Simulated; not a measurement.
Born–Oppenheimer molecular dynamics of CH2F2 + H4N (10 atoms, charge 1, multiplicity 1). It starts from a relaxed structure.

Level of theory: RKS revPBE-D4/STO-3G.

```yaml
ensemble: NVE (velocity Verlet)
time_step: 0.5 fs
steps_asked: 150
starting_velocities_drawn_for: 1000 K
seed: 429824
```

First frame:

```xyz
10
Properties=species:S:1:pos:R:3
N 0.056 0.096 -1.600
H 0.303 -0.344 -0.508
H 0.869 0.654 -1.994
H -0.793 0.736 -1.587
H -0.150 -0.686 -2.289
F -1.191 0.548 1.138
C -0.072 -0.048 1.693
F 0.586 -0.853 0.601
H 0.705 0.705 2.043
H -0.313 -0.806 2.503
```

(1) How far do the bonds stretch over the last three quarters of this one trajectory? (Pairs bonded in most of those frames.)

## Answers

(1) 
| bond | mean (Å) | spread (Å) | shortest | longest |
| --- | --- | --- | --- | --- |
| N1–H2 | 1.207 | 0.020 | 1.17 | 1.26 |
| N1–H3 | 1.068 | 0.008 | 1.05 | 1.08 |
| N1–H4 | 1.069 | 0.022 | 1.04 | 1.11 |
| N1–H5 | 1.069 | 0.038 | 1.01 | 1.13 |
| F6–C7 | 1.387 | 0.012 | 1.36 | 1.42 |
| C7–F8 | 1.511 | 0.019 | 1.49 | 1.55 |
| C7–H9 | 1.142 | 0.029 | 1.09 | 1.20 |
| C7–H10 | 1.138 | 0.038 | 1.08 | 1.20 |

Mean temperature of the second half: 477 K. The conserved energy stayed within 0.47 meV per atom of its start (net change 0.4 meV per atom), so the integration is sound. The temperature averaged 0.48 of the 1000 K drawn at the start: a run that starts near a minimum puts about half its kinetic energy into the potential. A run of 0.075 ps of so small a system gives no equilibrium averages. Limits of this set-up: minimal basis, the dipole of an ion depends on the origin.

Run time: 2.4 min on 1 thread of Arm Neoverse V1, with other jobs on the host, peak memory 0.078 GiB.
